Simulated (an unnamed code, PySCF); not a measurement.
Pair of molecules: H2O (SMILES O) (first 3 atoms) with H2O (SMILES O); geometry from B3LYP-D3(BJ)/def2-TZVP.
(charge 0, multiplicity 1):
```xyz
6

O     -0.09234     0.24595     0.60455
H      0.77792     0.27314     0.19175
H     -0.55069    -0.49809     0.19859
O      0.26954    -0.36821     3.41193
H      0.10934    -0.09216     2.49524
H     -0.12613     0.31726     3.95810
```

Quantity: the interaction energy.

Interaction energies are E(AB) − E(A) − E(B) at the monomers' geometry in the complex; basis-set methods are counterpoise corrected.

Correlated levels freeze the cores. CBS: X⁻³ extrapolation of the correlation energy, Hartree–Fock from the larger set.

Run with the unnamed code with Gaussian orbitals; PySCF for the dispersion terms.

Costs are ratios of core time to PBE/def2-TZVPPD (roughly 1.4 s), for whole runs (searches for the state included, and forces where a run took them) on one shared machine, so rough; each difference counts from -5.08 kcal/mol (MP2/CBS(aug-cc-pVTZ, aug-cc-pVQZ) + ΔCCSD(T)/aug-cc-pVTZ, a level with limits of its own).

```json
[
 {"level": "PBE/def2-TZVPPD", "basis functions": "148", "cost": "×1"},
 {"level": "PBE-D3(BJ)/def2-TZVPPD", "basis functions": "148", "cost": "×1"},
 {"level": "B3LYP/def2-TZVPPD", "basis functions": "148", "cost": "×1"},
 {"level": "B3LYP-D3(BJ)/def2-TZVPPD", "basis functions": "148", "cost": "×1"},
 {"level": "BHLYP-D3(BJ)/def2-TZVPPD", "basis functions": "148", "cost": "×1"},
 {"level": "r2SCAN-D3(BJ)/def2-TZVPPD", "basis functions": "148", "cost": "×2"},
 {"level": "B2PLYP/def2-TZVPPD", "basis functions": "148", "cost": "×2"},
 {"level": "B2PLYP-D3(BJ)/def2-TZVPPD", "basis functions": "148", "cost": "×2"},
 {"level": "wB97M-V/def2-TZVPPD", "basis functions": "148", "cost": "×3"},
 {"level": "CCSD(T)/aug-cc-pVDZ", "basis functions": "82", "cost": "×3"},
 {"level": "MP2/aug-cc-pVQZ", "basis functions": "344", "cost": "×4"},
 {"level": "CCSD(T)/aug-cc-pVTZ", "basis functions": "184", "cost": "×40"}
]
```

What does the step from CCSD(T)/aug-cc-pVDZ to CCSD(T)/aug-cc-pVTZ cost and buy?

82 to 184 functions, cost ×10 (rough); the difference goes from 0.69 to 0.27 kcal/mol.

Each difference (kcal/mol): PBE/def2-TZVPPD 0.05; PBE-D3(BJ)/def2-TZVPPD -0.37; B3LYP/def2-TZVPPD 0.51; B3LYP-D3(BJ)/def2-TZVPPD -0.14; BHLYP-D3(BJ)/def2-TZVPPD -0.45; r2SCAN-D3(BJ)/def2-TZVPPD -0.29; B2PLYP/def2-TZVPPD 0.35; B2PLYP-D3(BJ)/def2-TZVPPD 0.06; wB97M-V/def2-TZVPPD 0.03; CCSD(T)/aug-cc-pVDZ 0.69; MP2/aug-cc-pVQZ 0.13; CCSD(T)/aug-cc-pVTZ 0.27.
